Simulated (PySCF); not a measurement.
Molecule: `InChI=1S/C4H6O/c1-5-4-2-3-4/h2-4H,1H3`.

Molfile (atoms numbered from 1):
```
C4H6O
     RDKit          3D

 11 11  0  0  0  0  0  0  0  0999 V2000
    1.6879    0.0587   -0.4076 C   0  0  0  0  0  0  0  0  0  0  0  0
    0.6537   -0.7287    0.0981 O   0  0  0  0  0  0  0  0  0  0  0  0
   -0.6049   -0.3252   -0.3349 C   0  0  0  0  0  0  0  0  0  0  0  0
   -1.7531   -0.5522    0.5601 C   0  0  0  0  0  0  0  0  0  0  0  0
   -1.3794    0.6908    0.4310 C   0  0  0  0  0  0  0  0  0  0  0  0
    1.7004    0.0712   -1.5157 H   0  0  0  0  0  0  0  0  0  0  0  0
    1.6221    1.1090   -0.0598 H   0  0  0  0  0  0  0  0  0  0  0  0
    2.6398   -0.3643   -0.0565 H   0  0  0  0  0  0  0  0  0  0  0  0
   -0.7056   -0.4025   -1.4337 H   0  0  0  0  0  0  0  0  0  0  0  0
   -2.4086   -1.2938    1.0117 H   0  0  0  0  0  0  0  0  0  0  0  0
   -1.5073    1.7364    0.7022 H   0  0  0  0  0  0  0  0  0  0  0  0
  1  2  1  0
  2  3  1  0
  3  4  1  0
  4  5  2  0
  5  3  1  0
  1  6  1  0
  1  7  1  0
  1  8  1  0
  3  9  1  0
  4 10  1  0
  5 11  1  0
M  END
```

Geometry PBE0-D3(BJ)/def2-SVP throughout; GIAO in PySCF, gas phase, one conformer, non-relativistic; equivalent atoms averaged; basis pcSseg-2.

For orientation, HF gives these shifts δ (against TMS, H2O at the same level): C4/C5 131.9, C1 51.5, C3 44.0, O2 29.7, H10/H11 8.05, H9 3.51, H6/H7/H8 3.05 ppm.

A run gave: C4/C5 138.9, C1 56.9, C3 53.8, O2 42.4, H10/H11 7.92, H9 3.62, H6/H7/H8 3.23 ppm (shifts δ (against TMS, H2O at the same level)).

Q: Which functional was used in that run?
A. B3LYP
B. PBE
C. CAM-B3LYP
D. KT2
E. LC-wPBE

A: E. O2 tells them apart best: LC-wPBE gives 42.4, CAM-B3LYP gives 53.9, B3LYP gives 60.0, PBE gives 66.1, KT2 gives 65.9 ppm.

Wall-clock times with 11 atoms in the input: HF/pcSseg-2 NMR shielding, 12 s; B3LYP/pcSseg-2 NMR shielding, 34 s; CAM-B3LYP/pcSseg-2 NMR shielding, 35 s; KT2/pcSseg-2 NMR shielding, 36 s; PBE/pcSseg-2 NMR shielding, 38 s; LC-wPBE/pcSseg-2 NMR shielding, 42 s. They ran on one thread (processor not recorded). The times give a sense of scale, and aren't a controlled comparison.
